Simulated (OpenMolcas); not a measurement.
# One shape, several levels: [AlH3]− (SMILES [AlH3-])

We compute a comparison of 3 runs (UPBE/pcseg-0, USVWN5/pcseg-0, ROMP2/pcseg-0) of [AlH3]−. 

The calculation is run with OpenMolcas 26.06.

## 1. Starting point

[AlH3]−: 4 atoms, total charge -1, spin state doublet. As SMILES, `[AlH3-]`. The Al1–H4 distance was set to 2.106 Å, away from the relaxed value.

Bond lengths: Al1–H2 1.684 Å, Al1–H3 1.685 Å. Angles: H2–Al1–H3 101.1°.

## 2. The energy at UPBE/pcseg-0 (run 1)

File coord.xyz:

```xyz
4

Al    -0.461136     0.700576    -0.142153
H      0.171844     0.999296     1.389547
H     -1.650186    -0.438634     0.215607
H      1.039250    -0.525560    -0.967690
```

File run.inp:

```
>>> EXPORT MOLCAS_PRINT=2

&GATEWAY
 BasLib=$CurrDir
 Coord=coord.xyz
 Basis=pcseg-0
 Group=NoSym

&SEWARD
 GridInput
 Grid=UltraFine
 End of Grid

&SCF
 UHF
 Charge=-1
 Spin=2
 KSDFT=PBE
 Thresholds=1e-10 1e-07 1e-07 1e-05
 PrOrbitals=1 1
```

The basis set pcseg-0 is read from a file made from the Basis Set Exchange's data (not shown).

Started as:

```sh
$ export MOLCAS_MEM=1860
$ pymolcas run.inp > run.log
```

The log of the run:

```text
--- Start Module: gateway ---
[...]
--- Stop Module: gateway /rc=_RC_ALL_IS_WELL_ ---
--- Start Module: seward ---
[...]
      Basis functions           19
--- Stop Module: seward /rc=_RC_ALL_IS_WELL_ ---
--- Start Module: scf ---
[...]
       Convergence after  17 Iterations
[...]
::    Total KS-DFT energy                            -243.7420249693
[...]
      Total spin, S                                     0.5005082427
[...]
      Total electronic charge=   17.000000
      Total            charge=   -1.000000
[...]
      Dipole Moment (debye):
      Origin of the operator (angstrom)=   -0.4294    0.6312   -0.1064
                   X= -1.4363E+00               Y=  2.0205E+00               Z= -2.4054E-01           Total=  2.4907E+00
      Center of Charge (angstrom)
[...]
--- Stop Module: scf /rc=_RC_ALL_IS_WELL_ ---
[...]
```

It took 6.9 s on 1 thread of Arm Neoverse V1, shared host; peak memory 0.37 GiB.

## 3. The energy at USVWN5/pcseg-0 (run 2)

coord.xyz is that of step 2.

File run.inp:

```
>>> EXPORT MOLCAS_PRINT=2

&gateway
 baslib=$CurrDir
 coord=coord.xyz
 basis=pcseg-0
 group=NoSym

&seward
 gridinput
 Grid=UltraFine
 End of Grid

&scf
 uhf
 charge=-1
 spin=2
 ksdft=SVWN5
 thresholds=1e-10 1e-07 1e-07 1e-05
 prorbitals=1 1
```

The basis set pcseg-0 is read from a file made from the Basis Set Exchange's data (not shown).

Started as:

```sh
$ export MOLCAS_MEM=1860
$ pymolcas run.inp > run.log
```

The log of the run:

```text
--- Start Module: gateway ---
[...]
--- Stop Module: gateway /rc=_RC_ALL_IS_WELL_ ---
--- Start Module: seward ---
[...]
      Basis functions           19
--- Stop Module: seward /rc=_RC_ALL_IS_WELL_ ---
--- Start Module: scf ---
[...]
       Convergence after  16 Iterations
[...]
::    Total KS-DFT energy                            -242.8026431084
[...]
      Total spin, S                                     0.5004639070
[...]
      Total electronic charge=   17.000000
      Total            charge=   -1.000000
[...]
      Dipole Moment (debye):
      Origin of the operator (angstrom)=   -0.4294    0.6312   -0.1064
                   X= -1.3737E+00               Y=  1.9065E+00               Z= -1.9831E-01           Total=  2.3582E+00
      Center of Charge (angstrom)
[...]
--- Stop Module: scf /rc=_RC_ALL_IS_WELL_ ---
[...]
```

Run time: 5.1 s. Hardware: 1 thread of Arm Neoverse V1, shared host; peak memory 0.37 GiB.

## 4. A single-point energy at ROMP2/pcseg-0 (run 3)

coord.xyz is that of step 3.

File run.input:

```
&GATEWAY
  BasLib=$CurrDir
  Coord=coord.xyz
  Basis=pcseg-0
  Group=NoSym

&SEWARD

&SCF
  UHF
  Charge=-1
  Spin=2
  Thresholds=1e-10 1e-07 1e-07 1e-05
  PrOrbitals=1 1

&RASSCF
  FileOrb=$Project.UnaOrb
  Spin=2
  Nactel=1 0 0
  Inactive=8
  Ras2=1
  OutOrbitals=Canonical
  OrbListing=Nothing

&CASPT2
  IPEA=0.0
  Frozen=5
```

The basis set pcseg-0 is read from a file made from the Basis Set Exchange's data (not shown).

Started as:

```sh
$ export MOLCAS_MEM=1860
$ pymolcas run.input > run.log
```

The log of the run:

```text
--- Start Module: gateway ---
[...]
--- Stop Module: gateway /rc=_RC_ALL_IS_WELL_ ---
[...]
      Basis functions           19
[...]
       Convergence after  18 Iterations
[...]
::    Total SCF energy                               -243.2710999666
[...]
      Total spin, S                                     0.5005604246
[...]
--- Start Module: rasscf ---
[...]
      Number of active orbitals                  1
[...]
      Spin quantum number                      0.5
[...]
      Active orbitals                            1
[...]
      Number of CSFs                             1
[...]
      Number of root(s) required                 1
[...]
      Convergence after  7 iterations
[...]
      printout of CI-coefficients larger than  0.05 for root  1
      energy=    -243.270860
      conf/sym  1     Coeff  Weight
             1  u   1.00000 1.00000
      Natural orbitals and occupation numbers for root  1
      sym 1:   1.000000
      ************************************************************************************************************************
      *                                                    Final results                                                     *
[...]
::    RASSCF root number  1 Total energy:   -243.27086044
[...]
      Total electronic charge=   17.000000
      Total            charge=   -1.000000
[...]
      Dipole Moment (debye):
      Origin of the operator (angstrom)=   -0.4294    0.6312   -0.1064
                   X= -1.9043E+00               Y=  2.9710E+00               Z= -6.7763E-01           Total=  3.5934E+00
      Center of Charge (angstrom)
[...]
--- Stop Module: rasscf /rc=_RC_ALL_IS_WELL_ ---
--- Start Module: caspt2 ---
[...]
 ###    WARNING: User changed nr of frozen orbitals.                         ###
 ###############################################################################
[...]
      E2 (Variational):          -0.0446211905
      Total energy:            -243.3154816319
[...]
      Reference weight:           0.97302
[...]
::    CASPT2 Root  1     Total energy:   -243.31548163
[...]
--- Stop Module: caspt2 /rc=_RC_ALL_IS_WELL_ ---
[...]
```

Run time: 2.5 s. Hardware: 1 thread of Arm Neoverse V1, shared host; peak memory 0.37 GiB.

## 5. The series

| run | level | integration grid | frozen core orbitals | energy (Eh) | HOMO energy (eV) | LUMO energy (eV) | ⟨S²⟩ | wall time |
| --- | --- | --- | --- | --- | --- | --- | --- | --- |
| 1 | UPBE/pcseg-0 | UltraFine | – | -243.742025 | 1.17 | 2.54 | 0.751 | 6.9 s |
| 2 | USVWN5/pcseg-0 | UltraFine | – | -242.802643 | 1.27 | 2.32 | 0.751 | 5.1 s |
| 3 | ROMP2/pcseg-0 | – | 5 | -243.315482 | – | – | – | 2.5 s |

## 6. What came out

| quantity | value |
| --- | --- |
| run 3: total energy | -243.31548 Eh |

Totals of different functionals can't be ranked against each other. In runs 1, 2 the HOMO lies above zero, so the outermost electron may be held by the basis alone. All runs together took 15 s, the longest 6.9 s.
